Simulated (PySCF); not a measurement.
**BF (SMILES [B]F): B2PLYP/STO-3G**

Aim: the vertical singlet–triplet gap of BF at B2PLYP/STO-3G, from 2 runs. 

The results are computed with PySCF 2.14.0.

23 further runs of the same task are left out: 9 that didn't finish, 14 set aside as unsound or not needed.

### Step 1. The system as given

BF has 2 atoms, charge 0, and is taken as a singlet. SMILES: `[B]F`. The shape is that of a GFN2-xTB optimisation.

Bond lengths: B1–F2 1.244 Å.

### Step 2. The energy at B2PLYP/STO-3G

job.py

```python
from pyscf import gto, dft, mp

mol = gto.Mole()
mol.atom = [
    ('B', (0.000000, 0.000000, 0.000000)),
    ('F', (0.000000, 0.000000, 1.244390)),
]
mol.basis = 'sto-3g'
mol.max_memory = 1860
mol.verbose = 3
mol.spin = 0
mol.build()

ks = dft.RKS(mol, xc='0.53*HF + 0.47*B88, 0.73*LYP')
ks.conv_tol = 1e-10
ks.grids.level = 5
ks.kernel()
if not ks.converged:
    ks = ks.newton().run(ks.mo_coeff, ks.mo_occ)

pt = mp.MP2(ks, frozen=2).run()
etot = ks.e_tot + 0.27 * pt.e_corr
print('PT2 part  %.8f' % (0.27 * pt.e_corr))
print('E(%s) = %.9f' % ('B2PLYP', etot))
```

Launch:

```console
OMP_NUM_THREADS=1 python job.py
```

Standard output:

```text
converged SCF energy = -122.703311358733
E(RMP2) = -122.796397129642  E_corr = -0.0930857709085869
E(SCS-RMP2) = -122.796788472354  E_corr = -0.093477113620921
PT2 part  -0.02513316
E(B2PLYP) = -122.728444517
```

Run time: 0.92 s. Hardware: 1 thread of Arm Neoverse V2, shared host; peak memory 0.15 GiB.

### Step 3. The triplet at the same level

job.py

```python
from pyscf import gto, dft, mp

molecule = gto.Mole()
molecule.atom = '''
B        0.000000       0.000000       0.000000
F        0.000000       0.000000       1.244390
'''
molecule.basis = 'sto-3g'
molecule.verbose = 3
molecule.charge = 0
molecule.spin = 2
molecule.max_memory = 1860
molecule.build()

calc0 = dft.UKS(molecule, xc='0.53*HF + 0.47*B88, 0.73*LYP')
calc0.grids.level = 5
calc0.conv_tol = 1e-10
calc0.kernel()
if not calc0.converged:
    calc0 = calc0.newton().run(calc0.mo_coeff, calc0.mo_occ)

pt = mp.MP2(calc0, frozen=2).run()
etot = calc0.e_tot + 0.27 * pt.e_corr
print('PT2 part  %.8f' % (0.27 * pt.e_corr))
print('E = %.10f Eh' % etot)
```

Launch:

```console
OMP_NUM_THREADS=1 python job.py
```

Standard output:

```text
WARN: HOMO 0.118940850010737 >= LUMO -0.209930282096447

converged SCF energy = -122.583227670118  <S^2> = 2.0050916  2S+1 = 3.0033925
E(UMP2) = -122.640713482131  E_corr = -0.0574858120128733
E(SCS-UMP2) = -122.639870421544  E_corr = -0.0566427514260184
PT2 part  -0.01552117
E = -122.5987488394 Eh
```

It took 1.4 s on 1 thread of Arm Neoverse V2, shared host; peak memory 0.15 GiB.

### Step 4. Outcome

At B2PLYP/STO-3G, 2 core orbitals frozen:

| quantity | value |
| --- | --- |
| singlet: total energy | -122.72844 Eh |
| singlet: dipole moment (SCF part) | 1.41 D |
| singlet: HOMO energy (SCF part's orbitals) | -5.19 eV |
| singlet: LUMO energy (SCF part's orbitals) | 5.84 eV |
| singlet: HOMO–LUMO gap (SCF part's orbitals) | 11.03 eV |
| triplet: total energy | -122.59875 Eh |
| triplet: dipole moment (SCF part) | 0.33 D |
| triplet: HOMO energy (SCF part's orbitals) (highest over α and β) | -1.61 eV |
| triplet: LUMO energy (SCF part's orbitals) (lowest over α and β) | 2.80 eV |
| triplet: ⟨S²⟩ | 2.005 |
| vertical energy of the triplet above the singlet | 3.529 eV |

**Reading.** At this shape the triplet lies 3.53 eV (341 kJ/mol) above the singlet. In a minimal basis such a difference can be off by several eV, whatever the method.
